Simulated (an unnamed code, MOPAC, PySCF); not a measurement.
Pair of molecules: HCl (SMILES Cl) (first 2 atoms) with H2S (SMILES S); geometry from B3LYP-D3(BJ)/def2-TZVP.
(charge 0, multiplicity 1):
```csv
atom,x (Å),y (Å),z (Å)
Cl,0.5536,0.1862,-0.6266
H,0.4726,0.3489,0.6605
S,0.2802,0.4293,3.0391
H,-0.8509,-0.2950,3.0163
H,1.0503,-0.6622,3.1824
```

Interaction energies are E(AB) − E(A) − E(B) at the monomers' geometry in the complex; basis-set methods are counterpoise corrected.

Frozen-core correlation. CBS(a, b) extrapolates the correlation energy as X⁻³ and adds the Hartree–Fock energy of set b. The state that PM6 reach isn't checked.

Programs: unnamed code (Gaussian orbitals); MOPAC for PM6 (differences of heats of formation); PySCF for the dispersion terms. Each number belongs to the level named beside it.

Q: What is the computed interaction energy (PM6)?

A: -5 kJ/mol

Q: What is the computed interaction energy (CCSD(T)/CBS(aug-cc-pV(T+d)Z, aug-cc-pV(Q+d)Z))?

A: -15 kJ/mol

Q: What is the computed interaction energy (r2SCAN-D3(BJ)/def2-TZVPPD)?

A: -18 kJ/mol

The unnamed code is a quantum-chemistry and plane-wave program.
